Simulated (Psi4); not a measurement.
# A workflow on BNH3Cl (SMILES NBCl)

Wanted: a series of 8 runs (PBE/def2-SVPD, UPBE/def2-SVPD) of BClH3N. 

Program for the calculation: Psi4 1.11.

## 1. The molecule

BNH3Cl: 6 atoms, total charge 0, spin state singlet. SMILES: `NBCl`. Geometry: relaxed at PBE0-D4/def2-TZVP. The run starts from this shape.

Bond lengths: N1–B2 1.383 Å, B2–Cl3 1.768 Å, N1–H4 1.005 Å, N1–H5 1.006 Å, B2–H6 1.191 Å. Angles: N1–B2–Cl3 119.7°, N1–B2–H6 121.5°, Cl3–B2–H6 118.8°, B2–N1–H4 122.2°, B2–N1–H5 123.2°, H4–N1–H5 114.7°.

## 2. A geometry optimisation at PBE/def2-SVPD (density fitting) (run 1)

calc.in reads:

```
memory 1600 MB

molecule {
  0 1
  N
  B 1 R2
  Cl 2 R3 1 A3
  H 1 R4 2 A4 3 D4
  H 1 R5 4 A5 2 D5
  H 2 R6 1 A6 4 D6

  R2 = 1.382693
  R3 = 1.767892
  A3 = 119.71538
  R4 = 1.005162
  A4 = 122.18092
  D4 = 179.98562
  R5 = 1.006328
  A5 = 114.654
  D5 = -179.99702
  R6 = 1.190998
  A6 = 121.49681
  D6 = -0.00695
  symmetry c1
}

set basis def2-SVPD

E, wfn = optimize('pbe', return_wfn=True)
```

On the command line:

```
$ psi4 -n 1 calc.in calc.out
```

calc.out:

```text
Psi4 1.11 release

gradient() will perform analytic gradient computation.

   => Loading Basis Set <=

    Name: DEF2-SVPD
    Role: ORBITAL
    Keyword: BASIS

         ---------------------------------------------------------
                                   SCF
                              RKS Reference
                        1 Threads,   1525 MiB Core
         ---------------------------------------------------------

  ==> Geometry <==

    Molecular point group: c1
    Full point group: C1

    Geometry (in Angstrom), charge = 0, multiplicity = 1:

       Center              X                  Y                   Z               Mass
    ------------   -----------------  -----------------  -----------------  -----------------
         N            0.000001379130     0.835805737986    -1.510112286576    14.003074004430
         B            0.000001379130     0.835805737986    -0.127419286576    11.009305360000
         CL           0.000001379130    -0.699605788066     0.748910314276    34.968852682000
         H           -0.000212138070     1.686545247789    -2.045455995902     1.007825032230
         H            0.000260370843    -0.006589259101    -2.060627177738     1.007825032230
         H           -0.000130312392     1.851333105223     0.494818919463     1.007825032230

  Running in c1 symmetry.

  Rotational constants: A =      1.72123  B =      0.18407  C =      0.16629 [cm^-1]
  Rotational constants: A =  51601.13643  B =   5518.26349  C =   4985.14809 [MHz]
  Nuclear repulsion =   85.398168552901993

  Charge       = 0
  Multiplicity = 1
  Electrons    = 32
  Nalpha       = 16
  Nbeta        = 16

  ==> Algorithm <==

  SCF Algorithm Type is DF.
  DIIS enabled.
  MOM disabled.
  Fractional occupation disabled.
  Guess Type is SAD.
  Energy threshold   = 1.00e-08
  Density threshold  = 1.00e-08
  Integral threshold = 1.00e-12

  ==> Primary Basis <==

  Basis Set: DEF2-SVPD
    Blend: DEF2-SVPD
    Number of shells: 39
    Number of basis functions: 91
    Number of Cartesian functions: 97
    Spherical Harmonics?: true
    Max angular momentum: 2

  ==> DFT Potential <==

   => LibXC <=

    Version 7.1.2

   => Composite Functional: PBE <=

    PBE GGA Exchange-Correlation Functional

    Deriv               =              1
    GGA                 =           TRUE
    Meta                =          FALSE

    Exchange Hybrid     =          FALSE
    MP2 Hybrid          =          FALSE

   => Exchange Functionals <=

    1.0000     XC_GGA_X_PBE

   => Correlation Functionals <=

    1.0000     XC_GGA_C_PBE

   => LibXC Density Thresholds  <==

    XC_GGA_C_PBE:  1.00E-12
    XC_GGA_X_PBE:  1.00E-15

   => Molecular Quadrature <=

    Radial Scheme          =       TREUTLER
    Pruning Scheme         =           NONE
    Nuclear Scheme         =       TREUTLER

    Blocking Scheme        =         OCTREE
    BS radius alpha        =              1
    Pruning alpha          =              1
    Radial Points          =             75
    Spherical Points       =            302
    Total Points           =         130808
    Total Blocks           =           1047
    Max Points             =            256
    Max Functions          =             90
    Weights Tolerance      =       1.00E-15

   => Loading Basis Set <=

    Name: (DEF2-SVPD AUX)
    Role: JKFIT
    Keyword: DF_BASIS_SCF

  ==> Integral Setup <==

  DFHelper Memory: AOs need 0.023 GiB; user supplied 0.803 GiB.
  SCF_SUBTYPE=INCORE selected. In-core MEM_DF algorithm will be used.
  Using in-core AOs.

  ==> MemDFJK: Density-Fitted J/K Matrices <==

    J tasked:                   Yes
    K tasked:                    No
    wK tasked:                   No
    Memory [MiB]:               822
    Algorithm:                 Core
    Schwarz Cutoff:           1E-12
    Mask sparsity (%):       0.3381
    Fitting Condition:        1E-10

   => Auxiliary Basis Set <=

  Basis Set: (DEF2-SVPD AUX)
    Blend: DEF2-UNIVERSAL-JKFIT
    Number of shells: 106
    Number of basis functions: 334
    Number of Cartesian functions: 397
    Spherical Harmonics?: true
    Max angular momentum: 4

  Cached 100.0% of DFT collocation blocks in 0.314 [GiB].

  Minimum eigenvalue in the overlap matrix is 1.2879108067E-04.
  Reciprocal condition number of the overlap matrix is 1.6033916935E-05.
    Using symmetric orthogonalization.

  ==> Pre-Iterations <==

  SCF Guess: Superposition of Atomic Densities via on-the-fly atomic UHF (no occupation information).

   -------------------------
    Irrep   Nso     Nmo
   -------------------------
     A         91      91
   -------------------------
    Total      91      91
   -------------------------

  ==> Iterations <==

                           Total Energy        Delta E     RMS |[F,P]|

   @DF-RKS iter SAD:  -540.86486261329037   -5.40865e+02   0.00000e+00
[... 2 lines left out ...]
   @DF-RKS iter   3:  -541.18385328515569   -1.17663e+00   1.84831e-03 DIIS/ADIIS
[... 2 lines left out ...]
   @DF-RKS iter   6:  -541.20179211442166   -2.70123e-04   6.55535e-05 DIIS
[... 2 lines left out ...]
   @DF-RKS iter   9:  -541.20181336605890   -3.76277e-08   3.78147e-07 DIIS
[... 2 lines left out ...]
  Energy and wave function converged.
[... 36 lines left out ...]
    Nuclear Repulsion Energy =             85.3981685529019927
[... 2 lines left out ...]
    DFT Exchange-Correlation Energy =     -40.0285207220335337
[... 2 lines left out ...]
    Total Energy =                       -541.2018133668091195
[... 16 lines left out ...]
 Dipole Z            :          2.9499536           -3.9451271           -0.9951734
[... 126 lines left out ...]
	Measures of convergence in internal coordinates in au.
[... 103 lines left out ...]
    Weights Tolerance      =       1.00E-15
[... 59 lines left out ...]
   @DF-RKS iter   1:  -541.20205237515870   -2.52450e-02   3.00967e-04 DIIS/ADIIS
[... 2 lines left out ...]
   @DF-RKS iter   4:  -541.20247770390949   -1.83117e-05   1.39388e-05 DIIS
[... 2 lines left out ...]
   @DF-RKS iter   7:  -541.20247851924205   -2.53874e-09   8.41729e-08 DIIS
[... 2 lines left out ...]
  Energy and wave function converged.
[... 16 lines left out ...]
    Nuclear Repulsion Energy =             84.5805237635841252
[... 2 lines left out ...]
    DFT Exchange-Correlation Energy =     -40.0010861869642511
[... 2 lines left out ...]
    Total Energy =                       -541.2024785192768377
[... 16 lines left out ...]
 Dipole Z            :          2.9791338           -3.9842165           -1.0050827
[... 95 lines left out ...]
	Measures of convergence in internal coordinates in au.
[... 92 lines left out ...]
    Weights Tolerance      =       1.00E-15
[... 22 lines left out ...]
   @DF-RKS iter   1:  -541.20248320178860   -9.88221e-04   1.78404e-05 DIIS
[... 2 lines left out ...]
   @DF-RKS iter   4:  -541.20248498139631   -1.51387e-07   8.34607e-07 DIIS
[... 2 lines left out ...]
   @DF-RKS iter   7:  -541.20248498430840   -1.29603e-11   1.07909e-08 DIIS
[... 8 lines left out ...]
    Final Occupation by Irrep:
[... 10 lines left out ...]
    One-Electron Energy =                -912.1946936339847980
[... 2 lines left out ...]
    Empirical Dispersion Energy =           0.0000000000000000
[... 16 lines left out ...]
 Dipole X            :          0.0002484           -0.0002315            0.0000169
[... 45 lines left out ...]
    Weights Tolerance      =       1.00E-15
[... 56 lines left out ...]
	   Step    Total Energy     Delta E     Max Force     RMS Force      Max Disp      RMS Disp
[... 107 lines left out ...]
                           Total Energy        Delta E     RMS |[F,P]|
[... 3 lines left out ...]
   @DF-RKS iter   2:  -541.20248395258091    1.59777e-06   2.37324e-05 DIIS
[... 2 lines left out ...]
   @DF-RKS iter   5:  -541.20248647069855   -2.26555e-09   2.26082e-07 DIIS
[... 2 lines left out ...]
  Energy and wave function converged.
[... 36 lines left out ...]
    Nuclear Repulsion Energy =             84.5366755493711253
[... 2 lines left out ...]
    DFT Exchange-Correlation Energy =     -40.0003349334548943
[... 2 lines left out ...]
    Total Energy =                       -541.2024864709661642
[... 1 line left out ...]
Computation Completed

Properties will be evaluated at   0.000000,   0.000000,   0.000000 [a0]

Properties computed using the SCF density matrix

 Multipole Moments:

 ------------------------------------------------------------------------------------
     Multipole            Electronic (a.u.)      Nuclear  (a.u.)        Total (a.u.)
 ------------------------------------------------------------------------------------

 L = 1.  Multiply by 2.5417464519 to convert [e a0] to [Debye]
 Dipole X            :         -0.0006341            0.0005954           -0.0000387
 Dipole Y            :         -2.7759209            3.1899891            0.4140683
 Dipole Z            :          2.9615576           -3.9703196           -1.0087621
 Magnitude           :                                                    1.0904373

 ------------------------------------------------------------------------------------

	total time  =          2 seconds =       0.03 minutes

         ------------------------------------------------------------
                                   SCF GRAD
         ------------------------------------------------------------

  ==> Geometry <==

    Molecular point group: c1
    Full point group: C1

    Geometry (in Angstrom), charge = 0, multiplicity = 1:

       Center              X                  Y                   Z               Mass
    ------------   -----------------  -----------------  -----------------  -----------------
         N           -0.000010324646     0.846909742786    -1.520887063363    14.003074004430
         B           -0.000010324646     0.846909742786    -0.126805063452    11.009305360000
         CL          -0.000010324646    -0.708801692860     0.753655537961    34.968852682000
         H            0.000287298437     1.708025936771    -2.063531132285     1.007825032230
         H           -0.000261384254    -0.005823981899    -2.079528474495     1.007825032230
         H            0.000588562523     1.872579469638     0.510147546213     1.007825032230

  Nuclear repulsion =   84.536675549371125

   => Molecular Quadrature <=

    Radial Scheme          =       TREUTLER
    Pruning Scheme         =           NONE
    Nuclear Scheme         =       TREUTLER

    Blocking Scheme        =         OCTREE
    BS radius alpha        =              1
    Pruning alpha          =              1
    Radial Points          =             75
    Spherical Points       =            302
    Total Points           =         130847
    Total Blocks           =           1036
    Max Points             =            256
    Max Functions          =             90
    Weights Tolerance      =       1.00E-15

  -Total Gradient:
     Atom            X                  Y                   Z
    ------   -----------------  -----------------  -----------------
       1        0.000009445602    -0.000035302929    -0.000002576530
       2       -0.000039845098    -0.000024162112     0.000005585534
       3        0.000011668315    -0.000024206119    -0.000020233912
       4        0.000003462445    -0.000008599584     0.000011940665
       5        0.000000146722     0.000019954052    -0.000031316306
       6        0.000015115400     0.000026141961    -0.000042526122

	total time  =          1 seconds =       0.02 minutes

    			-----------------------------------------

    			 OPTKING 3.0: for geometry optimizations

    			        with contributions from

    			-----------------------------------------

	                            ===> Fragment 1 <==

	 Z (Atomic Numbers)          Masses                          Geom
	       7.000000            14.003074         -0.00001951  1.60042747 -2.87406002
	       5.000000            11.009305         -0.00001951  1.60042747 -0.23962684
	      17.000000            34.968853         -0.00001951 -1.33944108  1.42420256
	       1.000000             1.007825          0.00054292  3.22770124 -3.89950869
	       1.000000             1.007825         -0.00049394 -0.01100573 -3.92973929
	       1.000000             1.007825          0.00111222  3.53866235  0.96403915

	 - Coordinate -           - BOHR/RAD -       - ANG/DEG -
	 R(1,2)           =         2.634433           1.394082
	 R(1,4)           =         1.923425           1.017833
	 R(1,5)           =         1.926441           1.019429
[... 11 lines of this table left out ...]
	 D(5,1,2,6)       =         3.141303         179.983414

	        --- Internal Coordinate Step in ANG or DEG, aJ/ANG or AJ/DEG ---
	-------------------------------------------------------------------------------
	           Coordinate      Previous         Force          Change          New
	           ----------      --------        ------          ------        ------
	               R(1,2)       1.39408        0.00014        0.00000       1.39409
	               R(1,4)       1.01783        0.00013        0.00002       1.01785
	               R(1,5)       1.01943        0.00010        0.00001       1.01944
[... 11 lines of this table left out ...]
	           D(5,1,2,6)     179.98341        0.00000        0.03822     180.02164
	-------------------------------------------------------------------------------

	                                 ==> Convergence Check <==

	Measures of convergence in internal coordinates in au.

	Criteria marked as inactive (o), active & met (*), and active & unmet ( ).

	----------------------------------------------------------------------------------------------
	   Step    Total Energy     Delta E     Max Force     RMS Force      Max Disp      RMS Disp
	----------------------------------------------------------------------------------------------
	  Convergence Criteria     1.00e-06 *    3.00e-04 *             o    1.20e-03 *             o
	----------------------------------------------------------------------------------------------
	     4    -541.20248647   -1.49e-06      5.78e-05 *    2.78e-05 o    7.76e-04 *    3.93e-04 o  ~
	----------------------------------------------------------------------------------------------

Next Geometry in Ang
	Fragment 1 (Ang)

	    N   0.0000826573   0.8470095602  -1.5209387863
	    B   0.0004499226   0.8470766230  -0.1268528208
	   Cl  -0.0002232837  -0.7087584229   0.7534801814
	    H   0.0000701467   1.7079639125  -2.0638698628
	    H  -0.0002517451  -0.0059318903  -2.0792783431
	    H   0.0004558049   1.8724394348   0.5105109822

    Final optimized geometry and variables:
    Molecular point group: c1
    Full point group: C1

    Geometry (in Angstrom), charge = 0, multiplicity = 1:

    N
    B             1          R2
    CL            2          R3      1          A3
    H             1          R4      2          A4      3          D4
    H             1          R5      4          A5      2          D5
    H             2          R6      1          A6      4          D6

    A3        =  119.5078507122
    A4        =  122.2176353980
    A5        =  114.5528266571
    A6        =  121.8407486914
    D4        = -179.9801971604
    D5        = -179.9973018148
    D6        =   -0.0136520849
    R2        =    1.3940819999
    R3        =    1.7875818699
    R4        =    1.0178328810
    R5        =    1.0194288080
    R6        =    1.2073555293

    Psi4 run time: 0:00:15.53

[set-up sections that repeat, and orbital energies of the middle runs, are left out above]
```

The script printed:

```text
Optimizer: Optimization complete!
```

Wall time 17 s (1 thread of Intel Xeon 6975P-C (Granite Rapids), shared host); peak memory 0.58 GiB.

The path in brief:

| step | energy from the first frame kept (eV) | largest force (eV/Å) |
| --- | --- | --- |
| 0 | 0.0000 | 0.6001 |
| 1 | -0.0181 | 0.1027 |
| 2 | -0.0183 | 0.0452 |
| 3 | -0.0183 | 0.0027 |

After the run. Bond lengths: N1–B2 1.394 Å, B2–Cl3 1.788 Å, N1–H4 1.018 Å, N1–H5 1.019 Å, B2–H6 1.207 Å. Angles: N1–B2–Cl3 119.5°, N1–B2–H6 121.8°, Cl3–B2–H6 118.7°, B2–N1–H4 122.2°, B2–N1–H5 123.2°, H4–N1–H5 114.6°.

(Part 1 of 3 ends here.)
